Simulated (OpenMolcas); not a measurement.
**HCl (hydrogen chloride): a chain of runs**

Wanted: a series of 9 runs (HF/6-31G, CASSCF(8,5)/6-31G, CASPT2(8,5)/6-31G, CASPT2[IPEA 0](8,5)/6-31G, SC-NEVPT2(8,5)/6-31G, PC-NEVPT2(8,5)/6-31G, MC-PDFT[tPBE](8,5)/6-31G, MRCI(8,5)/6-31G, and more) of HCl (hydrogen chloride). 

The results are computed with OpenMolcas 26.06.

**1. The molecule**

HCl has 2 atoms, charge 0, and is taken as a singlet. SMILES: `Cl`. The Cl1–H2 distance was set to 2.238 Å, away from the relaxed value.

**2. The energy at HF/6-31G (run 1)**

File step1.inp:

```
* ClH Hartree-Fock
&GATEWAY
BASLIB = $CurrDir
COORD
2
angstrom
Cl       1.365013      -0.446254       0.702007
H       -0.546000       0.178500      -0.280800
BASIS = 6-31G
GROUP = NoSym
&SEWARD
&SCF
PRORBITALS = 1 1
```

The basis set 6-31G is read from a file made from the Basis Set Exchange's data (not shown).

The run is started by

```
$ export MOLCAS_MEM=1860
$ pymolcas step1.inp > step1.log
```

Standard output, shortened:

```text
--- Start Module: gateway ---
[...]
--- Stop Module: gateway /rc=_RC_ALL_IS_WELL_ ---
--- Start Module: seward ---
[...]
      Basis functions           15
--- Stop Module: seward /rc=_RC_ALL_IS_WELL_ ---
--- Start Module: scf ---
[...]
       Convergence after   8 Iterations
[...]
::    Total SCF energy                               -459.9009156461
[...]
      Total spin, S                                     0.0000000000
[...]
      Total electronic charge=   18.000000
      Total            charge=   -0.000000
[...]
      Dipole Moment (debye):
      Origin of the operator (angstrom)=    1.3115   -0.4288    0.6745
                   X= -2.2426E+00               Y=  7.3317E-01               Z= -1.1534E+00           Total=  2.6262E+00
      Quadrupole Moment (debye*angstrom):
[...]
--- Stop Module: scf /rc=_RC_ALL_IS_WELL_ ---
[...]
```

Wall time 1.5 s (1 thread of Arm Neoverse V1, shared host); peak memory 0.37 GiB.

**3. The energy at CASSCF(8,5)/6-31G (run 2)**

File step2.input:

```
>>> EXPORT MOLCAS_PRINT=2
&GATEWAY
BasLib=$CurrDir
Coord
2
angstrom
Cl       1.365013      -0.446254       0.702007
H       -0.546000       0.178500      -0.280800
Basis=6-31G
Group=NoSym
&SEWARD
&RASSCF
FileOrb=$CurrDir/step1.ScfOrb
Spin=1
Nactel=8 0 0
Inactive=5
Ras2=5
OrbListing=Nothing
OrbAppear=Compact
```

The basis set 6-31G is read from a file made from the Basis Set Exchange's data (not shown).

The run is started by

```
$ export MOLCAS_MEM=1860
$ pymolcas step2.input > step2.log
```

Standard output, shortened:

```text
--- Start Module: gateway ---
[...]
--- Stop Module: gateway /rc=_RC_ALL_IS_WELL_ ---
--- Start Module: seward ---
[...]
      Basis functions           15
--- Stop Module: seward /rc=_RC_ALL_IS_WELL_ ---
--- Start Module: rasscf ---
[...]
      Number of active orbitals                  5
[...]
      Spin quantum number                      0.0
[...]
      Active orbitals                            5
[...]
      Number of CSFs                            15
[...]
      Number of root(s) required                 1
[...]
      Convergence after  7 iterations
[...]
      printout of CI-coefficients larger than  0.05 for root  1
      energy=    -459.971467
      conf/sym  11111     Coeff  Weight
             1  22220  -0.91647 0.83992
             4  22202   0.39962 0.15970
      Natural orbitals and occupation numbers for root  1
      sym 1:   1.999599   1.999823   1.999823   1.680602   0.320153
      ************************************************************************************************************************
      *                                                    Final results                                                     *
[...]
::    RASSCF root number  1 Total energy:   -459.97146691
[...]
      Total electronic charge=   18.000000
      Total            charge=   -0.000000
[...]
      Dipole Moment (debye):
      Origin of the operator (angstrom)=    1.3115   -0.4288    0.6745
                   X= -7.0416E-01               Y=  2.3021E-01               Z= -3.6214E-01           Total=  8.2461E-01
      Quadrupole Moment (debye*angstrom):
[...]
--- Stop Module: rasscf /rc=_RC_ALL_IS_WELL_ ---
[...]
```

Wall time 1.6 s (1 thread of Arm Neoverse V1, shared host); peak memory 0.37 GiB.

Runs 3 to 8 aren't shown in full; the table further down has their settings and results.

**4. A single-point energy at MRACPF(8,5)/6-31G (run 9)**

File step9.input:

```
>>> EXPORT MOLCAS_PRINT=2
&gateway
baslib=$CurrDir
coord
2
angstrom
Cl       1.365013      -0.446254       0.702007
H       -0.546000       0.178500      -0.280800
basis=6-31G
group=NoSym
&seward
&rasscf
fileorb=$CurrDir/step2.RasOrb
spin=1
nactel=8 0 0
inactive=5
ras2=5
orblisting=Nothing
orbappear=Compact
&motra
lumorb
frozen=5
&guga
electrons=8
spin=1
inactive=0
active=5
ciall=1
&mrci
acpf
```

The basis set 6-31G is read from a file made from the Basis Set Exchange's data (not shown).

The run is started by

```
$ export MOLCAS_MEM=1860
$ pymolcas step9.input > step9.log
```

Standard output, shortened:

```text
--- Start Module: gateway ---
[...]
--- Stop Module: gateway /rc=_RC_ALL_IS_WELL_ ---
[...]
      Basis functions           15
[...]
      Number of active orbitals                  5
[...]
      Spin quantum number                      0.0
[...]
      Active orbitals                            5
[...]
      Number of CSFs                            15
[...]
      Number of root(s) required                 1
[...]
      Convergence after  4 iterations
[...]
      printout of CI-coefficients larger than  0.05 for root  1
      energy=    -459.971467
      conf/sym  11111     Coeff  Weight
             1  22220  -0.91647 0.83992
             4  22202   0.39962 0.15970
      Natural orbitals and occupation numbers for root  1
      sym 1:   1.999599   1.999823   1.999823   1.680601   0.320154
      ************************************************************************************************************************
      *                                                    Final results                                                     *
[...]
::    RASSCF root number  1 Total energy:   -459.97146691
[...]
      Dipole Moment (debye):
      Origin of the operator (angstrom)=    1.3115   -0.4288    0.6745
                   X= -7.0416E-01               Y=  2.3020E-01               Z= -3.6214E-01           Total=  8.2461E-01
      Quadrupole Moment (debye*angstrom):
[...]
      *** WARNING: Default frozen orbitals is overwritten by user input.
      *** Default values:   5
[...]
--- Start Module: guga ---
[...]
--- Stop Module: guga /rc=_RC_ALL_IS_WELL_ ---
--- Start Module: mrci ---
[...]
       USE THE DEFAULT ACPF G-VALUE GFAC=  0.25000000000000000
[...]
    MR ACPF CALCULATION.
[...]
            REFERENCE CI ENERGY:  -459.97146691
[...]
        ACPF CORRELATION ENERGY:    -0.03406928
                    ACPF ENERGY:  -460.00553619
[...]
      Total electronic charge=   18.000000
      Total            charge=    0.000000
[...]
  ACPF State   1     Total energy:   -460.00553619
[...]
--- Stop Module: mrci /rc=_RC_ALL_IS_WELL_ ---
[...]
```

Run time: 1.7 s. Hardware: 1 thread of Arm Neoverse V1, shared host; peak memory 0.37 GiB.

**5. The series**

| run | level | active rule | inactive | energy (Eh) | dipole moment (D) of the reference | wall time |
| --- | --- | --- | --- | --- | --- | --- |
| 1 | HF/6-31G | – | – | -459.900916 | 2.63 | 1.5 s |
| 2 | CASSCF(8,5)/6-31G | full valence | 5 | -459.971467 | 0.82 | 1.6 s |
| 3 | CASPT2(8,5)/6-31G | full valence | 5 | -460.000525 | 0.82 | 1.6 s |
| 4 | CASPT2[IPEA 0](8,5)/6-31G | full valence | 5 | -460.001059 | 0.82 | 1.6 s |
| 5 | SC-NEVPT2(8,5)/6-31G | full valence | 5 | -459.995846 | 0.82 | 1.6 s |
| 6 | PC-NEVPT2(8,5)/6-31G | full valence | 5 | -459.996292 | 0.82 | 1.6 s |
| 7 | MC-PDFT[tPBE](8,5)/6-31G | full valence | 5 | -460.458903 | 0.82 | 1.8 s |
| 8 | MRCI(8,5)/6-31G | full valence | 5 | -460.005080 | 0.82 | 1.7 s |
| 9 | MRACPF(8,5)/6-31G | full valence | 5 | -460.005536 | 0.82 | 1.7 s |

**6. Outcome**

| quantity | value |
| --- | --- |
| run 9, MRACPF(8,5)/6-31G: total energy | -460.00554 Eh |
| run 9, MRACPF(8,5)/6-31G: dipole moment (CASSCF density) | 0.82 D |

Below the HF energy at the same shape and in the same basis (6-31G): CASSCF(8,5) -70.6 mEh; CASPT2(8,5) -99.6 mEh; CASPT2[IPEA 0](8,5) -100.1 mEh; SC-NEVPT2(8,5) -94.9 mEh; PC-NEVPT2(8,5) -95.4 mEh; MRCI(8,5) -104.2 mEh. Active-space methods hold only the correlation inside their space unless a perturbation or CI step follows. All runs together took 15 s, the longest 1.8 s.
